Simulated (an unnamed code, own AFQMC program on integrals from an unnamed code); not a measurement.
**Where AFQMC and coupled cluster stand for CH4AlBrS, singlet**

```xyz
8

C    -0.0583    1.1642   -0.1824
Al   -0.3975   -0.7464   -0.1043
S     0.9844   -2.2318    0.7006
Br   -2.3441   -1.6038   -0.8699
H    -0.2015    1.5372   -1.2097
H    -0.7775    1.7029    0.4568
H     0.9574    1.4348    0.1443
H     1.9293   -1.3142    1.0089
```

Basis def2-TZVP. Only valence electrons are correlated. Integrals, coupled cluster, full CI and functionals: unnamed code; the random walks run on the same integrals in our own AFQMC program. The CISD trial takes its coefficients from CCSD amplitudes. Released means that phaseless walkers are propagated on without the constraint, phases kept. Error bars are statistical, one sigma. No spin–orbit coupling.

Determinant: RHF, the one that the program's search chose, which needn't be the lowest solution. The geometry is a PBE0/def2-SVP stationary point of this or a neighbouring charge and spin state.

No full CI on the walks' own integrals is used here. The released AFQMC energy serves as the reference, which it does only where one determinant dominates, the energy is flat over the last release times and near the phaseless one (40 meV or 2 meV an electron, half that with transition metals). On small molecules, where full CI could be run and the noise was under 10 meV, such values lay within 10 meV of it in 19 cases of 20, a flattering rate, since the rule was set on those same cases; what remains of the bias isn't in the error bar.

Cautions: no relativity below Rb; no spin-orbit coupling; inner d shell frozen; the released value is read at 0.90 1/Eh with a noise of 25 meV, more than in the cases checked (meV from the phaseless value at times in 1/Eh: 2 ± 13 at 0.21, -3 ± 13 at 0.42, -17 ± 15 at 0.63, -11 ± 25 at 0.90).

- T1 diagnostic: 0.0102
- weight of the determinant in the CISD state: 0.777
- size of the correlated space: 24 electrons in 152 orbitals

Reference: AFQMC with the constraint released, correlation energy -17.802 ± 0.025 eV.

```tsv
level	E − E(reference) (kcal/mol)	share of correlation (%)
HF	410.51 ± 0.57	0.00
MP2	50.74 ± 0.57	87.64
CCSD	17.72 ± 0.57	95.68
CCSD(T)	1.42 ± 0.57	99.66
ph-AFQMC/CISD	0.26 ± 0.68	99.94
```

Released energies are given only where the last usable release times agree within the noise; a slower fall can still hide under it.

Wall-clock times with 8 atoms in the input: CCSD(T)/def2-TZVP in the unnamed code, 2.9 s on one NVIDIA H100 GPU, with one thread of AMD EPYC 7R13 (Zen 3). Each time covers all that its run computed. The hosts and some GPUs were shared, so the times are rough. The unnamed code was a development build.
